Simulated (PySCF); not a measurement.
# doublet [S2F2]+ at 6 levels

Aim: a comparison of 6 runs (U-r2SCAN/def2-SVPD, UBLYP/def2-SVPD, UPBE/def2-SVPD, UPBE0/def2-SVPD, UTPSS/def2-SVPD, UCCSD(T)/def2-SVPD) of doublet [S2F2]+. 

The results are computed with PySCF 2.14.0.

## Step 1: The molecule

The species is [S2F2]+ (4 atoms), meant as a doublet with charge +1. As SMILES of the parent species, `FS(F)=S`. Geometry: relaxed at GFN2-xTB. That shape belongs to the parent species and isn't relaxed for this state.

Bond lengths: F1–S2 1.681 Å, S2–F3 1.682 Å, S2–S4 1.873 Å. Angles: F1–S2–F3 90.0°, F1–S2–S4 108.4°, F3–S2–S4 108.4°.

## Step 2: A single-point energy at U-r2SCAN/def2-SVPD (run 1)

input.py

```python
from pyscf import gto, dft

mol = gto.Mole()
mol.atom = [
    ('F', (0.766610, 0.341640, 1.237090)),
    ('S', (-0.514710, -0.073220, 0.231030)),
    ('F', (0.333030, -1.428520, -0.291570)),
    ('S', (-0.584940, 1.160090, -1.176550)),
]
mol.charge = 1
mol.spin = 1
mol.basis = 'def2-svpd'
mol.verbose = 3
mol.max_memory = 1860
mol.build()

ks = dft.UKS(mol, xc='r2scan')
ks.grids.level = 5
ks.conv_tol = 1e-10
ks.kernel()
if not ks.converged:
    ks = ks.newton().run(ks.mo_coeff, ks.mo_occ)

e_tot = ks.e_tot
print('E(%s) = %.9f' % ('R2SCAN', e_tot))
```

Run with:

```bash
$ OMP_NUM_THREADS=1 python input.py
```

Output:

```text
converged SCF energy = -995.110716693429  <S^2> = 0.75932779  2S+1 = 2.0093061
E(R2SCAN) = -995.110716693
```

It took 76 s on 1 thread of Arm Neoverse V1, shared host; peak memory 0.57 GiB.

## Step 3: The energy at UBLYP/def2-SVPD (run 2)

input.py

```python
from pyscf import gto, dft

molecule = gto.M(
    atom='F 0.766610 0.341640 1.237090; S -0.514710 -0.073220 0.231030; F 0.333030 -1.428520 -0.291570; S -0.584940 1.160090 -1.176550',
    basis='def2-svpd',
    spin=1,
    charge=1,
    max_memory=1860,
    verbose=4,
)

ks = dft.UKS(molecule)
ks.xc = 'blyp'
ks.conv_tol = 1e-10
ks.grids.level = 5
ks.kernel()
if not ks.converged:
    ks = ks.newton().run(ks.mo_coeff, ks.mo_occ)

etot = ks.e_tot
print('E = %.10f Eh' % etot)
```

Run with:

```bash
$ OMP_NUM_THREADS=1 python input.py
```

Output:

```text
PySCF version 2.14.0

[INPUT] num. atoms = 4
[INPUT] num. electrons = 49
[INPUT] charge = 1
[INPUT] spin (= nelec alpha-beta = 2S) = 1
[INPUT] symmetry False subgroup None
[INPUT] Mole.unit = angstrom
[INPUT] Symbol           X                Y                Z      unit          X                Y                Z       unit  Magmom
[INPUT]  1 F      0.766610000000   0.341640000000   1.237090000000 AA    1.448682944353   0.645606033196   2.337761291438 Bohr   0.0
[INPUT]  2 S     -0.514710000000  -0.073220000000   0.231030000000 AA   -0.972660933575  -0.138365746841   0.436583426558 Bohr   0.0
[INPUT]  3 F      0.333030000000  -1.428520000000  -0.291570000000 AA    0.629335491264  -2.699511563464  -0.550987446139 Bohr   0.0
[INPUT]  4 S     -0.584940000000   1.160090000000  -1.176550000000 AA   -1.105376399303   2.192252379847  -2.223357271857 Bohr   0.0

nuclear repulsion = 233.814951749423
number of shells = 40
number of NR pGTOs = 156
number of NR cGTOs = 100
basis = def2-svpd
ecp = {}

[... 36 lines left out ...]
WARN: HOMO -0.274312582480643 >= LUMO -0.274312582480641
[... 58 lines left out ...]
converged SCF energy = -995.252778201053  <S^2> = 0.75386549  2S+1 = 2.0038618
E = -995.2527782011 Eh
```

Wall time 34 s (1 thread of Arm Neoverse V1, shared host); peak memory 0.52 GiB.

Run 3 isn't shown in full; the table further down has it.

## Step 4: The energy at UPBE0/def2-SVPD (run 4)

job.py

```python
from pyscf import gto, dft

molecule = gto.M(
    atom='''
F        0.766610       0.341640       1.237090
S       -0.514710      -0.073220       0.231030
F        0.333030      -1.428520      -0.291570
S       -0.584940       1.160090      -1.176550
''',
    spin=1,
    basis='def2-svpd',
    verbose=4,
    charge=1,
    max_memory=1860,
)

ks = dft.UKS(molecule, xc='pbe0')
ks.grids.level = 5
ks.conv_tol = 1e-10
ks.kernel()
if not ks.converged:
    ks = ks.newton().run(ks.mo_coeff, ks.mo_occ)

etot = ks.e_tot
print('Final energy', etot)
```

Run with:

```bash
$ OMP_NUM_THREADS=1 python job.py
```

Output:

```text
PySCF version 2.14.0

[INPUT] num. atoms = 4
[INPUT] num. electrons = 49
[INPUT] charge = 1
[INPUT] spin (= nelec alpha-beta = 2S) = 1
[INPUT] symmetry False subgroup None
[INPUT] Mole.unit = angstrom
[INPUT] Symbol           X                Y                Z      unit          X                Y                Z       unit  Magmom
[INPUT]  1 F      0.766610000000   0.341640000000   1.237090000000 AA    1.448682944353   0.645606033196   2.337761291438 Bohr   0.0
[INPUT]  2 S     -0.514710000000  -0.073220000000   0.231030000000 AA   -0.972660933575  -0.138365746841   0.436583426558 Bohr   0.0
[INPUT]  3 F      0.333030000000  -1.428520000000  -0.291570000000 AA    0.629335491264  -2.699511563464  -0.550987446139 Bohr   0.0
[INPUT]  4 S     -0.584940000000   1.160090000000  -1.176550000000 AA   -1.105376399303   2.192252379847  -2.223357271857 Bohr   0.0

nuclear repulsion = 233.814951749423
number of shells = 40
number of NR pGTOs = 156
number of NR cGTOs = 100
basis = def2-svpd
ecp = {}

[... 33 lines left out ...]
WARN: HOMO -0.298828451927018 >= LUMO -0.29882845192702
[... 66 lines left out ...]
converged SCF energy = -994.772588697657  <S^2> = 0.75870039  2S+1 = 2.0086815
Final energy -994.7725886976566
```

It took 39 s on 1 thread of Arm Neoverse V1, shared host; peak memory 0.52 GiB.

Run 5 isn't shown in full; the table further down has it.

## Step 5: A single-point energy at UCCSD(T)/def2-SVPD (run 6)

input.py

```python
from pyscf import gto, cc

molecule = gto.M(
    atom='''
F      1.448683     0.645606     2.337761
S     -0.972661    -0.138366     0.436583
F      0.629335    -2.699512    -0.550987
S     -1.105376     2.192252    -2.223357
''',
    verbose=4,
    charge=1,
    basis='def2-svpd',
    spin=1,
    unit='bohr',
    max_memory=1860,
)

myscf = molecule.UHF()
myscf.conv_tol = 1e-10
myscf.kernel()
if not myscf.converged:
    myscf = myscf.newton().run(myscf.mo_coeff, myscf.mo_occ)

mycc = cc.CCSD(myscf, frozen=12)
mycc.kernel()
e_t = mycc.ccsd_t()
e_tot = mycc.e_tot + e_t
print('E(%s) = %.9f' % ('CCSD(T)', e_tot))
```

Run with:

```bash
$ OMP_NUM_THREADS=1 python input.py
```

Output:

```text
PySCF version 2.14.0

[INPUT] num. atoms = 4
[INPUT] num. electrons = 49
[INPUT] charge = 1
[INPUT] spin (= nelec alpha-beta = 2S) = 1
[INPUT] symmetry False subgroup None
[INPUT] Mole.unit = bohr
[INPUT] Symbol           X                Y                Z      unit          X                Y                Z       unit  Magmom
[INPUT]  1 F      0.766610029447   0.341639982433   1.237089845778 AA    1.448683000000   0.645606000000   2.337761000000 Bohr   0.0
[INPUT]  2 S     -0.514710035151  -0.073220133966   0.231029774275 AA   -0.972661000000  -0.138366000000   0.436583000000 Bohr   0.0
[INPUT]  3 F      0.333029740034  -1.428520231005  -0.291569763913 AA    0.629335000000  -2.699512000000  -0.550987000000 Bohr   0.0
[INPUT]  4 S     -0.584939788698   1.160089798994  -1.176549856139 AA   -1.105376000000   2.192252000000  -2.223357000000 Bohr   0.0

nuclear repulsion = 233.814970801393
number of shells = 40
number of NR pGTOs = 156
number of NR cGTOs = 100
basis = def2-svpd
ecp = {}

[... 105 lines left out ...]
converged SCF energy = -993.088143585488  <S^2> = 0.77719567  2S+1 = 2.0270132
[... 12 lines left out ...]
Init t2, MP2 energy = -0.658386840510525
[... 20 lines left out ...]
UCCSD converged
[... 2 lines left out ...]
E(CCSD(T)) = -993.797421339
```

Run time: 5.8 min. Hardware: 1 thread of Arm Neoverse V1, shared host; peak memory 2.6 GiB.

## Step 6: All runs side by side

| run | level | integration grid | frozen core orbitals | energy (Eh) | HOMO energy (eV) | LUMO energy (eV) | ⟨S²⟩ | wall time |
| --- | --- | --- | --- | --- | --- | --- | --- | --- |
| 1 | U-r2SCAN/def2-SVPD | 5 | – | -995.110717 | -15.47 | -14.03 | 0.759 | 76 s |
| 2 | UBLYP/def2-SVPD | 5 | – | -995.252778 | -14.94 | -14.15 | 0.754 | 34 s |
| 3 | UPBE/def2-SVPD | 5 | – | -994.740132 | -15.11 | -14.25 | 0.754 | 33 s |
| 4 | UPBE0/def2-SVPD | 5 | – | -994.772589 | -16.44 | -13.24 | 0.759 | 39 s |
| 5 | UTPSS/def2-SVPD | 5 | – | -995.311297 | -15.23 | -14.17 | 0.756 | 77 s |
| 6 | UCCSD(T)/def2-SVPD | – | 12 | -993.797421 | -19.21 | -8.68 | 0.777 | 5.8 min |

## Step 7: Results

| quantity | value |
| --- | --- |
| run 6: total energy | -993.79742 Eh |
| run 6: HOMO energy (Hartree–Fock orbitals) (highest over α and β) | -19.21 eV |
| run 6: LUMO energy (Hartree–Fock orbitals) (lowest over α and β) | -8.68 eV |
| run 6: correlation energy (12 core orbitals frozen) | -709.3 mEh |
| run 6: (T) correction | -25.84 mEh |
| run 6: ⟨S²⟩ of the reference determinant | 0.777 |
| run 6: T1 diagnostic | 0.025 |

In words: Totals of different functionals can't be ranked against each other. All runs together took 10 min, the longest 5.8 min.
